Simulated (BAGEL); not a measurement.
# C6H10 (SMILES CC1C=CCC1) at B3LYP/6-31G(d) (density fitting with cc-pvqz-jkfit, spherical functions)

Aim: the energy change on altering one bond length of C6H10 at B3LYP/6-31G* (density fitting with cc-pvqz-jkfit, spherical functions), from 2 runs. 

The calculation is run with BAGEL 1.2.2.

## (1) The molecule

C6H10: 16 atoms, total charge 0, spin state singlet. As SMILES, `CC1C=CCC1`. The coordinates come from a PBE0-D4/def2-TZVP relaxation. This is one conformer, not always the lowest.

Bond lengths: C1–C2 1.526 Å, C2–C3 1.504 Å, C3–C4 1.328 Å, C4–C5 1.500 Å, C2–C6 1.543 Å, C5–C6 1.538 Å, C1–H7 1.093 Å, C1–H8 1.094 Å, C1–H9 1.093 Å, C2–H10 1.096 Å, C3–H11 1.085 Å, C4–H12 1.084 Å, C5–H13 1.094 Å, C5–H14 1.097 Å, C6–H15 1.093 Å, C6–H16 1.092 Å. Some angles: C1–C2–C3 111.4°, C1–C2–C6 113.4°, C3–C2–C6 102.3°, C2–C3–C4 112.4°, C3–C4–C5 111.9°, C4–C5–C6 102.9°, C2–C6–C5 106.1°, C1–C2–H10 108.1°, C3–C2–H10 111.1°, C6–C2–H10 110.6°.

## (2) The energy at B3LYP/6-31G(d) (density fitting with cc-pvqz-jkfit, spherical functions)

Input file dft.json:

```json
{ "bagel": [

{
  "title": "molecule",
  "basis": "6-31gs.json",
  "df_basis": "cc-pvqz-jkfit",
  "angstrom": "true",
  "geometry": [
    { "atom": "C", "xyz": [      -0.586730,      -0.470560,       1.710930 ] },
    { "atom": "C", "xyz": [       0.393700,       0.225120,       0.770530 ] },
    { "atom": "C", "xyz": [       1.117260,      -0.765490,      -0.100350 ] },
    { "atom": "C", "xyz": [       0.703660,      -0.726470,      -1.361210 ] },
    { "atom": "C", "xyz": [      -0.348860,       0.321200,      -1.573850 ] },
    { "atom": "C", "xyz": [      -0.295020,       1.133300,      -0.268910 ] },
    { "atom": "H", "xyz": [      -0.073410,      -1.178140,       2.367300 ] },
    { "atom": "H", "xyz": [      -1.335880,      -1.028830,       1.142510 ] },
    { "atom": "H", "xyz": [      -1.107490,       0.255100,       2.341330 ] },
    { "atom": "H", "xyz": [       1.098100,       0.802630,       1.379800 ] },
    { "atom": "H", "xyz": [       1.844400,      -1.466730,       0.294740 ] },
    { "atom": "H", "xyz": [       1.044910,      -1.389150,      -2.148560 ] },
    { "atom": "H", "xyz": [      -0.158950,       0.940160,      -2.455500 ] },
    { "atom": "H", "xyz": [      -1.328330,      -0.146410,      -1.735090 ] },
    { "atom": "H", "xyz": [       0.312850,       2.027170,      -0.427860 ] },
    { "atom": "H", "xyz": [      -1.280210,       1.467110,       0.064210 ] }
  ]
},

{
  "title": "ks",
  "xc_func": "b3lyp"
},

{
  "title": "print",
  "file": "orbitals.molden",
  "orbitals": "true"
}

]}
```

The basis set 6-31G* is read from a file made from the Basis Set Exchange's data (not shown).

Launch:

```bash
BAGEL_NUM_THREADS=1 BAGEL dft.json > dft.out
```

Output:

```text
* using 1 threads per process

  ===============================================================
  ===============================================================

  *** Geometry ***

  { "atom" : "C", "xyz" : [     -1.108759,     -0.889230,      3.233189 ] },
  { "atom" : "C", "xyz" : [      0.743985,      0.425415,      1.456091 ] },
  { "atom" : "C", "xyz" : [      2.111315,     -1.446566,     -0.189634 ] },
  { "atom" : "C", "xyz" : [      1.329725,     -1.372829,     -2.572314 ] },
  { "atom" : "C", "xyz" : [     -0.659250,      0.606980,     -2.974145 ] },
  { "atom" : "C", "xyz" : [     -0.557507,      2.141627,     -0.508166 ] },
  { "atom" : "H", "xyz" : [     -0.138725,     -2.226362,      4.473549 ] },
  { "atom" : "H", "xyz" : [     -2.524447,     -1.944207,      2.159031 ] },
  { "atom" : "H", "xyz" : [     -2.092853,      0.482069,      4.424472 ] },
  { "atom" : "H", "xyz" : [      2.075108,      1.516751,      2.607444 ] },
  { "atom" : "H", "xyz" : [      3.485411,     -2.771718,      0.556978 ] },
  { "atom" : "H", "xyz" : [      1.974594,     -2.625113,     -4.060190 ] },
  { "atom" : "H", "xyz" : [     -0.300372,      1.776645,     -4.640223 ] },
  { "atom" : "H", "xyz" : [     -2.510180,     -0.276675,     -3.278845 ] },
  { "atom" : "H", "xyz" : [      0.591201,      3.830796,     -0.808538 ] },
  { "atom" : "H", "xyz" : [     -2.419246,      2.772436,      0.121339 ] },

  Number of auxiliary basis functions:     1146

  Since a DF basis is specified, we compute 2- and 3-index integrals:
    o Being stored without compression. Storage requirement is 0.099 GB

  Number of basis functions:      104
  Number of electrons      :       46

    * METHOD: MOLECULE                             2.36

  *** Kohn-Sham DFT ***

    * Removing 35483 points whose weight is below 1.00e-10
    * Grid points: 203013

  === Nuclear Repulsion ===
   237.2271742683

       - DIIS with orbital gradients will be used.

  === KS iteration (b3lyp / 6-31gs.json) ===
      0       -181.33149807          0.16387433           1.23
      1       -163.45293633          0.13893872           1.24
      2       -179.01651816          0.17175941           1.28
      3       -213.75008337          0.10488020           1.26
      4       -221.36638836          0.10403294           1.25
      5       -233.95180865          0.02878177           1.22
      6       -234.21455810          0.02273957           1.31
      7       -234.62058999          0.00439729           1.23
      8       -234.62761584          0.00347110           1.24
      9       -234.63578664          0.00099194           1.23
     10       -234.63647311          0.00022198           1.24
     11       -234.63649165          0.00013466           1.27
     12       -234.63650174          0.00007288           1.28
     13       -234.63650524          0.00000484           1.23
     14       -234.63650524          0.00000460           1.20
     15       -234.63650525          0.00000131           1.22
     16       -234.63650525          0.00000043           1.23
     17       -234.63650525          0.00000011           1.18
     18       -234.63650525          0.00000003           1.20
     19       -234.63650525          0.00000002           1.22
     20       -234.63650525          0.00000000           1.24
    * SCF iteration converged.

    * Permanent dipole moment:
           (    0.030976,    -0.029100,    -0.004257) a.u.

    * METHOD: KS                                  28.12

    * METHOD: PRINT                                0.03

  ===============================================================
```

Run time: 31 s. Hardware: 1 thread of Arm Neoverse V1, shared host; peak memory 0.95 GiB.

## (3) The distorted shape

Input file job.json:

```json
{ "bagel" : [

{
  "title" : "molecule",
  "basis" : "6-31gs.json",
  "df_basis" : "cc-pvqz-jkfit",
  "angstrom" : true,
  "geometry" : [
    { "atom" : "C", "xyz" : [   -1.432016,   -1.163577,    0.979800 ] },
    { "atom" : "C", "xyz" : [   -0.451586,   -0.467897,    0.039400 ] },
    { "atom" : "C", "xyz" : [    0.271974,   -1.458507,   -0.831480 ] },
    { "atom" : "C", "xyz" : [   -0.141626,   -1.419487,   -2.092340 ] },
    { "atom" : "C", "xyz" : [   -1.194146,   -0.371817,   -2.304980 ] },
    { "atom" : "C", "xyz" : [   -1.140306,    0.440283,   -1.000040 ] },
    { "atom" : "H", "xyz" : [   -0.918696,   -1.871157,    1.636170 ] },
    { "atom" : "H", "xyz" : [   -2.181166,   -1.721847,    0.411380 ] },
    { "atom" : "H", "xyz" : [   -1.952776,   -0.437917,    1.610200 ] },
    { "atom" : "H", "xyz" : [    1.098100,    0.802630,    1.379800 ] },
    { "atom" : "H", "xyz" : [    0.999114,   -2.159747,   -0.436390 ] },
    { "atom" : "H", "xyz" : [    0.199624,   -2.082167,   -2.879690 ] },
    { "atom" : "H", "xyz" : [   -1.004236,    0.247143,   -3.186630 ] },
    { "atom" : "H", "xyz" : [   -2.173616,   -0.839427,   -2.466220 ] },
    { "atom" : "H", "xyz" : [   -0.532436,    1.334153,   -1.158990 ] },
    { "atom" : "H", "xyz" : [   -2.125496,    0.774093,   -0.666920 ] }
  ]
},
{ "title" : "ks", "xc_func" : "b3lyp" },
{ "title" : "print", "file" : "orbitals.molden", "orbitals" : true }

]}
```

The basis set 6-31G* is read from a file made from the Basis Set Exchange's data (not shown).

Launch:

```bash
BAGEL_NUM_THREADS=1 BAGEL job.json > job.out
```

Output:

```text
* using 1 threads per process

  ===============================================================
  ===============================================================

  *** Geometry ***

  { "atom" : "C", "xyz" : [     -2.706118,     -2.198842,      1.851554 ] },
  { "atom" : "C", "xyz" : [     -0.853374,     -0.884197,      0.074455 ] },
  { "atom" : "C", "xyz" : [      0.513956,     -2.756179,     -1.571269 ] },
  { "atom" : "C", "xyz" : [     -0.267634,     -2.682442,     -3.953950 ] },
  { "atom" : "C", "xyz" : [     -2.256609,     -0.702632,     -4.355781 ] },
  { "atom" : "C", "xyz" : [     -2.154866,      0.832014,     -1.889802 ] },
  { "atom" : "H", "xyz" : [     -1.736084,     -3.535974,      3.091913 ] },
  { "atom" : "H", "xyz" : [     -4.121806,     -3.253819,      0.777396 ] },
  { "atom" : "H", "xyz" : [     -3.690212,     -0.827543,      3.042837 ] },
  { "atom" : "H", "xyz" : [      2.075108,      1.516751,      2.607444 ] },
  { "atom" : "H", "xyz" : [      1.888052,     -4.081330,     -0.824658 ] },
  { "atom" : "H", "xyz" : [      0.377235,     -3.934725,     -5.441825 ] },
  { "atom" : "H", "xyz" : [     -1.897731,      0.467033,     -6.021858 ] },
  { "atom" : "H", "xyz" : [     -4.107539,     -1.586287,     -4.660480 ] },
  { "atom" : "H", "xyz" : [     -1.006158,      2.521184,     -2.190174 ] },
  { "atom" : "H", "xyz" : [     -4.016605,      1.462824,     -1.260296 ] },

  Number of auxiliary basis functions:     1146

  Since a DF basis is specified, we compute 2- and 3-index integrals:
    o Being stored without compression. Storage requirement is 0.099 GB

  Number of basis functions:      104
  Number of electrons      :       46

    * METHOD: MOLECULE                             2.25

  *** Kohn-Sham DFT ***

    * Removing 34248 points whose weight is below 1.00e-10
    * Grid points: 204248

  === Nuclear Repulsion ===
   233.2454215188

       - DIIS with orbital gradients will be used.

  === KS iteration (b3lyp / 6-31gs.json) ===
      0       -180.16425127          0.16330804           1.24
      1       -162.48906627          0.13493470           1.26
      2       -178.36225774          0.16719556           1.24
      3       -214.34366172          0.09769805           1.20
      4       -226.61359609          0.08778363           1.21
      5       -233.80456382          0.02820684           1.24
      6       -233.42094795          0.03400116           1.22
      7       -234.39805746          0.00959559           1.25
      8       -234.37105898          0.00867201           1.24
      9       -234.47309711          0.00277823           1.26
     10       -234.47969448          0.00054562           1.20
     11       -234.47983395          0.00034399           1.23
     12       -234.47991516          0.00005340           1.20
     13       -234.47991565          0.00004304           1.22
     14       -234.47991729          0.00002180           1.17
     15       -234.47991769          0.00000246           1.21
     16       -234.47991769          0.00000150           1.23
     17       -234.47991769          0.00000045           1.21
     18       -234.47991770          0.00000013           1.23
     19       -234.47991770          0.00000005           1.27
     20       -234.47991770          0.00000002           1.21
     21       -234.47991770          0.00000001           1.22
     22       -234.47991770          0.00000001           1.20
    * SCF iteration converged.

    * Permanent dipole moment:
           (    0.724784,     0.560769,     0.774506) a.u.

    * METHOD: KS                                  30.29

    * METHOD: PRINT                                0.03

  ===============================================================
```

Wall time 33 s (1 thread of Arm Neoverse V1, shared host); peak memory 0.96 GiB.

## (4) What came out

Level: B3LYP/6-31G* (density fitting with cc-pvqz-jkfit, spherical functions).

| quantity | value |
| --- | --- |
| first shape: total energy | -234.63651 Eh |
| first shape: dipole moment | 0.11 D |
| first shape: HOMO energy | -6.36 eV |
| first shape: LUMO energy | 0.89 eV |
| first shape: HOMO–LUMO gap | 7.25 eV |
| distorted shape: total energy | -234.47992 Eh |
| distorted shape: dipole moment | 3.05 D |
| distorted shape: HOMO energy | -5.66 eV |
| distorted shape: LUMO energy | -2.33 eV |
| distorted shape: HOMO–LUMO gap | 3.32 eV |
| energy change with the C2–H10 bond stretched from 1.096 to 2.411 Å | 4.261 eV |

**Reading.** One bond (distorted shape) is far stretched, which a spin-restricted single reference describes badly; a broken-symmetry solution may lie lower. With the C2–H10 bond stretched from 1.096 to 2.411 Å the energy rises by 4.26 eV (411 kJ/mol). The first shape isn't relaxed at this level, so the change isn't measured from a minimum. A restricted reference can't describe the breaking bond well at this length.
